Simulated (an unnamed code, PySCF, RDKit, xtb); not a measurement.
# NSF3: from the formula to a structure, part 2 of 2

Given the formula NSF3 and nothing else, which arrangement of the atoms is the most stable in the gas at 298.15 K, and what are its properties?

xtb, the unnamed code and PySCF; isolated molecules. Earlier steps stand in the parts before.

**13. Frequencies after a tight-binding relaxation (GFN2-xTB)**

Contents of start.xyz:

```xyz
5
c262a
F      1.159761     1.908545     2.539087
F      0.618926     1.097506     0.413202
F     -1.035159     2.072645     1.748433
N     -0.234128    -0.370404     2.476710
S      0.063869     0.905354     1.914166
```

Run with:

```bash
$ xtb start.xyz --gfn 2 --ohess tight
```

Output, cut to the lines that bear on the results:

```text
* xtb version 6.7.1
[...]
          :  # basis functions                  26          :
[...]
          :  # electrons                        32          :
[...]
          :  Hamiltonian                  GFN2-xTB          :
[...]
          :  net charge                          0          :
          :  unpaired electrons                  0          :
[...]
   *** convergence criteria satisfied after 11 iterations ***
[...]
   *** GEOMETRY OPTIMIZATION CONVERGED AFTER 6 ITERATIONS ***
[...]
   *** convergence criteria satisfied after 3 iterations ***
[...]
         ::                     SUMMARY                     ::
         :::::::::::::::::::::::::::::::::::::::::::::::::::::
         :: total energy             -20.296990466520 Eh    ::
         :: gradient norm              0.000052408260 Eh/a0 ::
         :: HOMO-LUMO gap              4.306191820195 eV    ::
         ::.................................................::
         :: SCC energy               -20.364408650028 Eh    ::
         :: -> isotropic ES            0.017181317642 Eh    ::
         :: -> anisotropic ES          0.009631615010 Eh    ::
         :: -> anisotropic XC          0.000780675967 Eh    ::
         :: -> dispersion             -0.002792820613 Eh    ::
         :: repulsion energy           0.067418183507 Eh    ::
         :: add. restraining           0.000000000000 Eh    ::
         :: total charge               0.000000000000 e     ::
         :::::::::::::::::::::::::::::::::::::::::::::::::::::
[...]
        16        2.0000           -0.4555559             -12.3963 (HOMO)
        17                         -0.2973063              -8.0901 (LUMO)
[...]
     #   Z          covCN         q      C6AA      α(0)
     1   9 F        0.787    -0.354    12.955     4.252
     2   9 F        0.787    -0.354    12.955     4.252
     3   9 F        0.787    -0.354    12.955     4.252
     4   7 N        0.915    -0.542    34.603     8.505
     5  16 S        3.276     1.604    90.968    16.053
[...]
          | TOTAL ENERGY              -20.296990466523 Eh   |
          | TOTAL ENTHALPY            -20.279401646627 Eh   |
          | TOTAL FREE ENERGY         -20.313532906092 Eh   |
          | GRADIENT NORM               0.000052534074 Eh/α |
[...]
```

**14. Electronic excitations (TD-PBE0/def2-SVPD)**

An in-house driver calls PySCF's response routines at TD-PBE0/def2-SVPD; it has no typed input.

Output:

```text
coarse grid: 5944 points
cycle   1  E = -751.2150879919  dE =  1.168e+00  |g| = 9.373e-01  |ddm| = 2.804e+00
cycle   2  E = -750.7243822369  dE =  4.907e-01  |g| = 1.770e+00  |ddm| = 2.556e+00
cycle   3  E = -751.3512627829  dE = -6.269e-01  |g| = 4.359e-01  |ddm| = 2.033e+00
cycle   4  E = -751.3920048431  dE = -4.074e-02  |g| = 3.629e-02  |ddm| = 3.913e-01
cycle   5  E = -751.3921947466  dE = -1.899e-04  |g| = 1.216e-02  |ddm| = 3.009e-02
cycle   6  E = -751.3922240014  dE = -2.925e-05  |g| = 1.803e-03  |ddm| = 1.090e-02
cycle   7  E = -751.3922248064  dE = -8.050e-07  |g| = 2.723e-04  |ddm| = 2.907e-03
final grid: 57552 points
cycle   8  E = -751.4687895022  dE =  7.142e-06  |g| = 9.994e-03  |ddm| = 2.334e-02
cycle   9  E = -751.4686601815  dE =  1.293e-04  |g| = 2.590e-02  |ddm| = 3.357e-02
cycle  10  E = -751.4688115627  dE = -1.514e-04  |g| = 9.567e-04  |ddm| = 2.494e-02
cycle  11  E = -751.4688117261  dE = -1.634e-07  |g| = 1.730e-04  |ddm| = 7.751e-04
cycle  12  E = -751.4688117312  dE = -5.107e-09  |g| = 3.825e-05  |ddm| = 1.482e-04
cycle  13  E = -751.4688117315  dE = -2.917e-10  |g| = 1.660e-05  |ddm| = 4.429e-05
converged SCF energy = -751.4688117315

Static polarisability (au): isotropic 33.069, principal 29.925 29.925 39.355

Singlet excitations
state   eV       nm        f      main configurations
  1   5.7562    215.4   0.02508   H->L 0.98
  2   5.7562    215.4   0.02509   H-1->L 0.98
  3   7.4549    166.3   0.00000   H->L+1 0.47, H-1->L+2 0.47
  4   7.6932    161.2   0.02641   H-2->L 0.85
  5   7.8549    157.8   0.00000   H-1->L+2 0.33, H->L+1 0.33, H->L+2 0.16
  6   7.8550    157.8   0.00000   H->L+2 0.33, H-1->L+1 0.33, H-1->L+2 0.16
  7   8.7035    142.5   0.00000   H-3->L 0.98
  8   9.2196    134.5   0.02734   H-4->L 0.90

Triplet excitations (Tamm-Dancoff, eV): 4.9381 4.9381 6.0967
```

The roots found:

| excited state | energy (eV) | strength |
| --- | --- | --- |
| 1 | 5.756 | 0.0251 |
| 2 | 5.756 | 0.0251 |
| 3 | 7.455 | 0.0000 |
| 4 | 7.693 | 0.0264 |
| 5 | 7.855 | 0.0000 |
| 6 | 7.855 | 0.0000 |
| 7 | 8.704 | 0.0000 |
| 8 | 9.220 | 0.0273 |

**15. NMR shieldings (GIAO PBE0/pcSseg-1)**

An in-house driver calls PySCF's response routines at GIAO PBE0/pcSseg-1; it has no typed input.

Output:

```text
coarse grid: 5944 points
cycle   1  E = -751.5532798150  dE =  1.197e+00  |g| = 1.009e+00  |ddm| = 2.463e+00
cycle   2  E = -751.0490760112  dE =  5.042e-01  |g| = 1.868e+00  |ddm| = 2.110e+00
cycle   3  E = -751.7023735647  dE = -6.533e-01  |g| = 4.545e-01  |ddm| = 1.615e+00
cycle   4  E = -751.7442283484  dE = -4.185e-02  |g| = 3.480e-02  |ddm| = 3.064e-01
cycle   5  E = -751.7444055356  dE = -1.772e-04  |g| = 9.607e-03  |ddm| = 1.904e-02
cycle   6  E = -751.7444243201  dE = -1.878e-05  |g| = 1.586e-03  |ddm| = 6.534e-03
cycle   7  E = -751.7444248236  dE = -5.034e-07  |g| = 2.903e-04  |ddm| = 1.832e-03
final grid: 57552 points
cycle   8  E = -751.7923818925  dE = -6.126e-06  |g| = 9.235e-03  |ddm| = 1.535e-02
cycle   9  E = -751.7922778701  dE =  1.040e-04  |g| = 2.368e-02  |ddm| = 2.363e-02
cycle  10  E = -751.7924000767  dE = -1.222e-04  |g| = 1.191e-03  |ddm| = 1.729e-02
cycle  11  E = -751.7924002829  dE = -2.061e-07  |g| = 2.156e-04  |ddm| = 7.243e-04
cycle  12  E = -751.7924002900  dE = -7.180e-09  |g| = 2.501e-05  |ddm| = 1.135e-04
cycle  13  E = -751.7924002901  dE = -8.708e-11  |g| = 1.591e-05  |ddm| = 2.510e-05
converged SCF energy = -751.7924002901

GIAO shielding tensors (ppm)
atom      isotropic    diamagn.    paramagn.     s11        s22        s33       span
  0 F       33.313     471.246    -437.933   -154.533   -114.357    368.828    523.362
  1 F       33.297     479.598    -446.301   -154.555   -114.378    368.824    523.379
  2 F       33.310     473.843    -440.533   -154.540   -114.359    368.829    523.369
  3 N       31.586     326.763    -295.178     23.149     23.152     48.456     25.306
  4 S      358.272    1047.590    -689.318     62.036     62.049    950.731    888.695
```

Isotropic shieldings, averaged over atoms that the bond graph makes equivalent (absolute, not shifts):

| atoms | shielding (ppm) |
| --- | --- |
| F1, F2, F3 | 33.3 |
| N4 | 31.6 |
| S5 | 358.3 |

**16. The cation at the same geometry (PBE0/def2-TZVPD)**

Contents of input.yaml:

```yaml
crystal:
  periodic: [false, false, false]
  atoms:
    - {symbol: F, position_ang: [1.159761, 1.908545, 2.539087]}
    - {symbol: F, position_ang: [0.618926, 1.097506, 0.413202]}
    - {symbol: F, position_ang: [-1.035159, 2.072645, 1.748433]}
    - {symbol: "N", position_ang: [-0.234128, -0.370404, 2.476710]}
    - {symbol: S, position_ang: [0.063869, 0.905354, 1.914166]}
basis:
  gaussian: {orbitals: def2-TZVPD}
total_charge: 1
magnetization: {spin_polarized: true, initial_magnetization: 1}
hamiltonian: {xc: {name: PBE0}}
```

Run with:

```bash
$ dft run input.yaml --threads 2 --pin off --max-ram 4350MiB --events-out events.jsonl --progress --plain --runs-dir runs
```

Output:

```text
Warning: RAYON_NUM_THREADS=2 ignored (pool sized by the plan → 2); use --threads N
[... 2 set-up lines as earlier in the session ...]
  parameter a = 0.25
  parameter kappa = 0.804
  parameter beta = 0.06672455060314922
  exchange = (1 - a)*pbe_x(kappa = kappa, mu = beta*pi^2/3) + a*exact_x
  correlation = pbe_c(beta = beta)
1085 factors; their error is unknown
mean field evaluation 1: about -20443.3371 eV, gradient 5.6e1 eV
mean field evaluation 2: about -20422.4095 eV, gradient 1.0e2 eV
mean field evaluation 4: about -20451.6677 eV, gradient 7.7e0 eV
mean field evaluation 8: about -20451.9097 eV, gradient 1.6e-1 eV
mean field evaluation 16: about -20451.9634 eV, gradient 8.9e-4 eV
mean field evaluation 32: about -20451.9635 eV, gradient 2.8e-3 eV
mean field evaluation 64: about -20451.9506 eV, gradient 1.8e0 eV
mean field -20451.96349297 eV, -751.5957955279 hartree, gradient 2.6e-6 eV, S^2 0.754503; 4 other end points of the search recorded, 0 dependent functions left out
reference -20451.96352545 eV, -751.5957967214 hartree; 25, 24 occupied and 178, 179 virtual orbitals, 1085 factors
Total energy: -20451.96352545 eV, -751.5957967214 hartree
```

Run time: 4.6 min. Hardware: 2 threads of Intel Xeon at 2.50GHz (Skylake/Cascade Lake), shared host; peak memory 0.87 GiB.

Difference from the parent: 12.58 eV.

**17. The anion at the same geometry (PBE0/def2-TZVPD)**

Contents of input.yaml:

```yaml
crystal:
  periodic: [false, false, false]
  atoms:
    - symbol: F
      position_ang: [1.159761, 1.908545, 2.539087]
    - symbol: F
      position_ang: [0.618926, 1.097506, 0.413202]
    - symbol: F
      position_ang: [-1.035159, 2.072645, 1.748433]
    - symbol: "N"
      position_ang: [-0.234128, -0.370404, 2.476710]
    - symbol: S
      position_ang: [0.063869, 0.905354, 1.914166]
basis:
  gaussian:
    orbitals: def2-TZVPD
total_charge: -1
magnetization:
  spin_polarized: true
  initial_magnetization: 1
hamiltonian:
  xc: {name: PBE0}
scf:
  lower_state_search: "off"
```

Run with:

```bash
$ dft run input.yaml --threads 2 --pin off --max-ram 4350MiB --events-out events.jsonl --progress --plain --runs-dir runs
```

Output, cut to the lines that bear on the results:

```text
Warning: RAYON_NUM_THREADS=2 ignored (pool sized by the plan → 2); use --threads N
[... 2 set-up lines as earlier in the session ...]
[...]
1085 factors; their error is unknown
[...]
mean field -20464.91684413 eV, -752.0718224028 hartree, gradient 5.0e-6 eV, S^2 0.755022; 0 other end points of the search recorded, 0 dependent functions left out
reference -20464.91687640 eV, -752.0718235888 hartree; 26, 25 occupied and 177, 178 virtual orbitals, 1085 factors
Total energy: -20464.91687640 eV, -752.0718235888 hartree
Checks for a lower state left out: stability, starts, cluster_reference, orbital_swaps, neighbouring_geometries, increment
```

Run time: 11 s. Hardware: 2 threads of Intel Xeon at 2.50GHz (Skylake/Cascade Lake), shared host; peak memory 0.56 GiB.

Parent less the species with the added electron: 0.37 eV.

**18. The triplet at the same geometry (PBE0/def2-TZVPD)**

Contents of input.yaml:

```yaml
crystal:
  periodic: [false, false, false]
  atoms:
    - {symbol: F, position_ang: [1.159761, 1.908545, 2.539087]}
    - {symbol: F, position_ang: [0.618926, 1.097506, 0.413202]}
    - {symbol: F, position_ang: [-1.035159, 2.072645, 1.748433]}
    - {symbol: "N", position_ang: [-0.234128, -0.370404, 2.476710]}
    - {symbol: S, position_ang: [0.063869, 0.905354, 1.914166]}
basis:
  gaussian:
    orbitals: def2-TZVPD
magnetization:
  spin_polarized: true
  initial_magnetization: 2
hamiltonian:
  xc: pbe0
```

Run with:

```bash
$ dft run input.yaml --threads 2 --pin off --max-ram 4350MiB --events-out events.jsonl --progress --plain --runs-dir runs
```

Output, cut to the lines that bear on the results:

```text
Warning: RAYON_NUM_THREADS=2 ignored (pool sized by the plan → 2); use --threads N
[... 2 set-up lines as earlier in the session ...]
[...]
1085 factors; their error is unknown
[...]
mean field -20459.63273260 eV, -751.8776348861 hartree, gradient 2.9e-6 eV, S^2 2.006352; 8 other end points of the search recorded, 0 dependent functions left out
reference -20459.63278167 eV, -751.8776366893 hartree; 26, 24 occupied and 177, 179 virtual orbitals, 1085 factors
Total energy: -20459.63278167 eV, -751.8776366893 hartree
```

It took 5.1 min on 2 threads of Intel Xeon at 2.50GHz (Skylake/Cascade Lake), shared host; peak memory 0.88 GiB.

It lies 4.91 eV above the singlet.

**19. Stability of the closed-shell solution (PBE0/def2-SVP)**

Contents of input.py:

```python
from pyscf import gto, dft

mol = gto.M(
    atom=[
    ('F', (1.159761, 1.908545, 2.539087)),
    ('F', (0.618926, 1.097506, 0.413202)),
    ('F', (-1.035159, 2.072645, 1.748433)),
    ('N', (-0.234128, -0.370404, 2.476710)),
    ('S', (0.063869, 0.905354, 1.914166)),
],
    verbose=3,
    basis='def2-svp',
    max_memory=3100,
)

ks = dft.RKS(mol, xc='pbe0')
ks = ks.density_fit(auxbasis='def2-universal-jkfit')
ks.max_cycle = 100
ks.grids.level = 3
ks.kernel()
if not ks.converged:
    ks = ks.newton().run(ks.mo_coeff, ks.mo_occ)

e_final = ks.e_tot
print(f'total energy: {e_final:.8f} hartree')
mo_i, mo_e, stable_i, stable_e = ks.stability(internal=True, external=True, return_status=True)
print('stable: internal', stable_i, 'external', stable_e)
```

Run with:

```bash
$ OMP_NUM_THREADS=2 python input.py
```

Output:

```text
converged SCF energy = -751.426540057994
total energy: -751.42654006 hartree
<class 'pyscf.df.df_jk.DFRKS'> wavefunction is stable in the internal stability analysis
<class 'pyscf.df.df_jk.DFRKS'> wavefunction is stable in the real -> complex stability analysis
<class 'pyscf.df.df_jk.DFRKS'> wavefunction is stable in the RHF/RKS -> UHF/UKS stability analysis
stable: internal True external True
```

**20. Results**

The summary covers parts 1 to 2.

| quantity | value |
| --- | --- |
| lowest structure found | N#S(F)(F)F, singlet, C3v |
| next finalist | [N][S]([F])([F])[F] ‡, triplet, 42.7 kcal/mol higher in G |
| share at equilibrium, among the finalists | 100.0 % |
| funnel | 5 starts, 3 minima at GFN2-xTB, 3 screening runs, 2 relaxed, 2 ranked |
| harmonic wavenumbers, lowest and highest (B3LYP-D3(BJ)/6-311G**) | 309 and 1527 cm⁻¹ |
| rotational constants, same geometry | 0.1622, 0.1457, 0.1457 cm⁻¹ |
| dipole moment (PBE0/def2-TZVPD) | 1.44 D |
| HOMO energy (PBE0/def2-TZVPD) | -10.05 eV |
| LUMO energy (PBE0/def2-TZVPD) | -2.54 eV |
| HOMO–LUMO gap (PBE0/def2-TZVPD) | 7.51 eV |
| lowest excitation (TD-PBE0/def2-SVPD) | 5.76 eV (f = 0.025) |
| lowest triplet excitation, same level, Tamm-Dancoff | 4.94 eV |
| vertical ionisation energy | 12.58 eV |
| vertical electron affinity | 0.37 eV |
| vertical triplet less singlet | +4.91 eV |

In words: `N#S(F)(F)F` comes out lowest. The margin of 42.7 kcal/mol over the next finalist is beyond the usual error of the last level; it says nothing of structures that weren't ranked. r2SCAN-D4/def2-SVP, B3LYP-D3(BJ)/6-311G**, HF/def2-TZVP and MP2/def2-TZVP already put its bonding pattern lowest among the structures in one piece. Lowest found is not proven lowest: the search is finite, and each finalist counts with one conformer.

‡ marks the bonded skeleton alone, with all bonds drawn single: no Lewis structure was assigned that passes a check against the bond lengths.
